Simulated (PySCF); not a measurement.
# C3H6NS− (SMILES NC/C=C/[S-]) at B3LYP/ANO-RCC-VDZ (sfX2C)

Aim: the vertical ionisation energy of C3H6NS− at B3LYP/ANO-RCC-VDZ (sfX2C), from 2 runs. Input form: a Python script.

The results are computed with PySCF 2.14.0.

## Step 1: The molecule

C3H6NS− has 11 atoms, charge -1, and is taken as a singlet. As SMILES, `NC/C=C/[S-]`. Geometry: relaxed at GFN2-xTB. This is one conformer, not always the lowest.

Bond lengths: N1–C2 1.483 Å, C2–C3 1.494 Å, C3–C4 1.344 Å, C4–S5 1.701 Å, N1–H6 1.019 Å, N1–H7 1.018 Å, C2–H8 1.095 Å, C2–H9 1.099 Å, C3–H10 1.084 Å, C4–H11 1.094 Å. Some angles: N1–C2–C3 114.2°, C2–C3–C4 123.7°, C3–C4–S5 126.7°, N1–C2–H8 106.4°, N1–C2–H9 105.9°, C3–C2–H8 110.5°, C3–C2–H9 111.3°, C2–N1–H6 107.5°, C2–N1–H7 107.3°, C2–C3–H10 116.5°.

## Step 2: The energy at B3LYP/ANO-RCC-VDZ (sfX2C)

File input.py:

```python
from pyscf import gto, dft

system = gto.M(
    atom=[
    ('N', (-0.656790, 1.068780, 1.325280)),
    ('C', (0.086980, -0.159770, 0.955350)),
    ('C', (0.614540, -0.158990, -0.442820)),
    ('C', (0.018900, -0.796880, -1.464910)),
    ('S', (0.505530, -0.781200, -3.094670)),
    ('H', (-0.049220, 1.864180, 1.134450)),
    ('H', (-1.435580, 1.157950, 0.675340)),
    ('H', (-0.604660, -0.996110, 1.103670)),
    ('H', (0.900100, -0.250940, 1.688540)),
    ('H', (1.484810, 0.458520, -0.631150)),
    ('H', (-0.864610, -1.405520, -1.249080)),
],
    verbose=3,
    basis='ano-rcc-vdz',
    spin=0,
    charge=-1,
    max_memory=1860,
)

mf = dft.RKS(system, xc='b3lyp')
mf = mf.x2c()
mf.grids.level = 4
mf.conv_tol = 1e-10
mf.kernel()
if not mf.converged:
    mf = mf.newton().run(mf.mo_coeff, mf.mo_occ)

energy = mf.e_tot
print(f'total energy: {energy:.8f} hartree')
```

Started as:

```
$ OMP_NUM_THREADS=1 python input.py
```

The program printed:

```text
converged SCF energy = -572.050415526757
total energy: -572.05041553 hartree
```

It took 22 s on 1 thread of Arm Neoverse V1, shared host; peak memory 0.34 GiB.

## Step 3: Doublet neutral C3H6NS, same level

File input.py:

```python
from pyscf import gto, dft

molecule = gto.Mole()
molecule.atom = '''
N     -1.241153     2.019701     2.504416
C      0.164368    -0.301922     1.805350
C      1.161312    -0.300448    -0.836809
C      0.035716    -1.505885    -2.768279
S      0.955313    -1.476254    -5.848079
H     -0.093012     3.522790     2.143800
H     -2.712853     2.188208     1.276208
H     -1.142642    -1.882375     2.085634
H      1.700942    -0.474208     3.190878
H      2.805884     0.866477    -1.192701
H     -1.633876    -2.656048    -2.360419
'''
molecule.spin = 1
molecule.verbose = 4
molecule.basis = 'ano-rcc-vdz'
molecule.charge = 0
molecule.max_memory = 1860
molecule.unit = 'bohr'
molecule.build()

mf = dft.UKS(molecule)
mf.xc = 'b3lyp'
mf = mf.x2c()
mf.conv_tol = 1e-10
mf.grids.level = 4
mf.kernel()
if not mf.converged:
    mf = mf.newton().run(mf.mo_coeff, mf.mo_occ)

e_final = mf.e_tot
print('Final energy', e_final)
```

Started as:

```
$ OMP_NUM_THREADS=1 python input.py
```

The program printed:

```text
PySCF version 2.14.0

[... 137 lines left out ...]
converged SCF energy = -571.976224784076  <S^2> = 0.76735732  2S+1 = 2.0172826
Final energy -571.9762247840756
```

Wall time 44 s (1 thread of Arm Neoverse V1, shared host); peak memory 0.36 GiB.

## Step 4: Summary of results

At B3LYP/ANO-RCC-VDZ (sfX2C):

| quantity | value |
| --- | --- |
| singlet C3H6NS−: total energy | -572.05042 Eh |
| singlet C3H6NS−: HOMO energy | 0.16 eV |
| singlet C3H6NS−: LUMO energy | 3.54 eV |
| singlet C3H6NS−: HOMO–LUMO gap (to an unbound level, set by the basis) | 3.38 eV |
| doublet neutral C3H6NS: total energy | -571.97622 Eh |
| doublet neutral C3H6NS: dipole moment | 1.75 D |
| doublet neutral C3H6NS: HOMO energy (highest over α and β) | -6.29 eV |
| doublet neutral C3H6NS: LUMO energy (lowest over α and β) | -4.22 eV |
| doublet neutral C3H6NS: ⟨S²⟩ | 0.767 |
| vertical detachment energy (to the doublet neutral) | 2.019 eV |

**Reading.** The vertical ionisation energy comes to 2.02 eV (195 kJ/mol). The negative HOMO energy of the first species, -0.16 eV, lies 2.18 eV below that difference. Mulliken charges (singlet C3H6NS−) run from -0.51 on S5 to +0.14 on H7; they depend strongly on the basis. The HOMO (singlet C3H6NS−) lies at positive energy, 0.16 eV; only total energies tell whether the electron is bound. Mulliken charges (doublet neutral C3H6NS) run from -0.43 on N1 to +0.18 on H7.
